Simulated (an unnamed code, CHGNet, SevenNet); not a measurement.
**How the equilibrium volume per atom of 1T (CdI2-type) ZrTe₂ moves with the method**

No measured value is used here.

| level (code) | value (Å³/atom) |
|---|---|
| CHGNet 0.3.0 | 37.53 |
| CHGNet-r²SCAN | 31.82 |
| SevenNet-l3i5 | 31.66 |
| LDA (unnamed code) | 27.65 |
| PBE (unnamed code) | 32.12 |
| PBEsol (unnamed code) | 28.53 |
| PBEsol+SOC (unnamed code) | 28.53 |
| r²SCAN (unnamed code) | 32.52 |

CHGNet 0.3.0, CHGNet-r²SCAN: the cell has another shape than the first-principles one, perhaps another minimum in the same group. CHGNet 0.3.0, CHGNet-r²SCAN, SevenNet-l3i5, LDA, PBE, PBEsol, PBEsol+SOC, r²SCAN: the relaxation could not lower the start's symmetry, so the cell can be a saddle point above a distorted one. LDA: LDA has no dispersion term either, though it tends to give short spacings of layers, chains or molecules. PBE, PBEsol, PBEsol+SOC, r²SCAN: the cell comes from a level without a dispersion term, which matters for the spacing of layers, chains or molecules. Cutoffs differ between the levels. The unnamed code's density-functional and Hartree–Fock values are scalar-relativistic unless marked +SOC, with PAW data made under PBE.

Machine-learned potentials (CHGNet 0.3.0, CHGNet-r²SCAN, SevenNet-l3i5) are trained on DFT data: a solid inside that data is no test of them.

The unnamed code is a program for electronic structure.
